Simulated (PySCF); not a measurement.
**One shape, several levels: H3O+ (oxonium)**

We compute a comparison of 6 runs (HF/3-21G, B3LYP/6-31G*, B2PLYP/aug-cc-pVTZ, CAM-B3LYP/aug-cc-pVTZ, wB97M-V/aug-cc-pVTZ, wB97X/aug-cc-pVTZ) of H3O+ (oxonium). Input form: a Python script.

The calculation is run with PySCF 2.14.0.

2 further runs of the same task are left out: 2 set aside as unsound or not needed. Runs told in other sessions of the task aren't counted.

**1. The molecule**

H3O+: 4 atoms, total charge +1, spin state singlet. SMILES: `[OH3+]`. One bond was lengthened or shortened from a relaxed shape.

Bond lengths: O1–H2 0.983 Å, O1–H3 1.131 Å, O1–H4 0.984 Å. Angles: H2–O1–H3 112.0°, H2–O1–H4 112.0°, H3–O1–H4 112.0°.

**2. The energy at HF/3-21G (run 1)**

job.py reads:

```python
from pyscf import gto

mol = gto.M(
    atom='''
O        0.287479      -0.015175       0.049429
H        0.305659       0.965285       0.122799
H       -0.413410      -0.366620      -0.765680
H        0.094559      -0.445955       0.912449
''',
    spin=0,
    charge=1,
    verbose=3,
    basis='3-21g',
    max_memory=1860,
)

mf = mol.RHF()
mf.conv_tol = 1e-10
mf.kernel()
if not mf.converged:
    mf = mf.newton().run(mf.mo_coeff, mf.mo_occ)

e_tot = mf.e_tot
print('E = %.10f Eh' % e_tot)
```

Launch:

```sh
OMP_NUM_THREADS=1 python job.py
```

The program printed:

```text
converged SCF energy = -75.8708208367028
E = -75.8708208367 Eh
```

It took 0.6 s on 1 thread of Arm Neoverse V2, shared host; peak memory 0.12 GiB.

**3. The energy at B3LYP/6-31G(d) (spherical functions) (run 2)**

input.py reads:

```python
from pyscf import gto, dft

mol = gto.M(
    atom='''
O      0.543257    -0.028677     0.093407
H      0.577612     1.824124     0.232056
H     -0.781232    -0.692811    -1.446925
H      0.178691    -0.842733     1.724279
''',
    verbose=4,
    charge=1,
    max_memory=1860,
    basis='6-31g*',
    unit='bohr',
)

mf = dft.RKS(mol)
mf.xc = 'b3lyp'
mf.conv_tol = 1e-10
mf.grids.level = 5
mf.kernel()
if not mf.converged:
    mf = mf.newton().run(mf.mo_coeff, mf.mo_occ)

e_final = mf.e_tot
print('E(%s) = %.9f' % ('B3LYP', e_final))
```

Launch:

```sh
OMP_NUM_THREADS=1 python input.py
```

The program printed:

```text
PySCF version 2.14.0

[... 68 lines left out ...]
converged SCF energy = -76.6752463307138
E(B3LYP) = -76.675246331
```

It took 1.5 s on 1 thread of Arm Neoverse V2, shared host; peak memory 0.18 GiB.

Runs 3 to 5 aren't shown in full; the table further down has their settings and results.

**4. A single-point energy at wB97X/aug-cc-pVTZ (run 6)**

calc.py reads:

```python
from pyscf import gto, dft

mol = gto.M(
    atom='''
O        0.287479      -0.015175       0.049429
H        0.305659       0.965285       0.122799
H       -0.413410      -0.366620      -0.765680
H        0.094559      -0.445955       0.912449
''',
    charge=1,
    basis='aug-cc-pvtz',
    verbose=4,
    spin=0,
    max_memory=1860,
)

myscf = dft.RKS(mol)
myscf.xc = 'wb97x'
myscf.conv_tol = 1e-10
myscf.grids.level = 5
myscf.kernel()
if not myscf.converged:
    myscf = myscf.newton().run(myscf.mo_coeff, myscf.mo_occ)

energy = myscf.e_tot
print('E = %.10f Eh' % energy)
```

Launch:

```sh
OMP_NUM_THREADS=1 python calc.py
```

The program printed:

```text
PySCF version 2.14.0

[... 69 lines left out ...]
converged SCF energy = -76.7016895447725
E = -76.7016895448 Eh
```

It took 12 s on 1 thread of Arm Neoverse V2, shared host; peak memory 0.58 GiB.

**5. Overview of the runs**

| run | level | integration grid | frozen core orbitals | energy (Eh) | HOMO energy (eV) | LUMO energy (eV) | HOMO–LUMO gap (eV) | wall time |
| --- | --- | --- | --- | --- | --- | --- | --- | --- |
| 1 | HF/3-21G | – | – | -75.870821 | -25.21 | -3.22 | 22.00 | 0.6 s |
| 2 | B3LYP/6-31G* (spherical functions) | 5 | – | -76.675246 | -19.82 | -8.06 | 11.76 | 1.5 s |
| 3 | B2PLYP/aug-cc-pVTZ | 5 | 1 | -76.672053 | -22.25 | -6.83 | 15.41 | 7.8 s |
| 4 | CAM-B3LYP/aug-cc-pVTZ | 5 | – | -76.695109 | -21.88 | -7.03 | 14.84 | 11 s |
| 5 | wB97M-V/aug-cc-pVTZ | 5 | – | -76.689011 | -22.84 | -6.25 | 16.59 | 28 s |
| 6 | wB97X/aug-cc-pVTZ | 5 | – | -76.701690 | -22.90 | -5.55 | 17.35 | 12 s |

**6. Outcome**

```
            quantity         value
 run 6: total energy  -76.70169 Eh
  run 6: HOMO energy     -22.90 eV
  run 6: LUMO energy      -5.55 eV
run 6: HOMO–LUMO gap      17.35 eV
```

**Reading.** The HOMO–LUMO gap runs from 11.76 eV (B3LYP/6-31G*) to 22.00 eV (HF/3-21G). The two ends differ in method and basis. Totals of different functionals can't be ranked against each other. All runs together took 62 s, the longest 28 s.
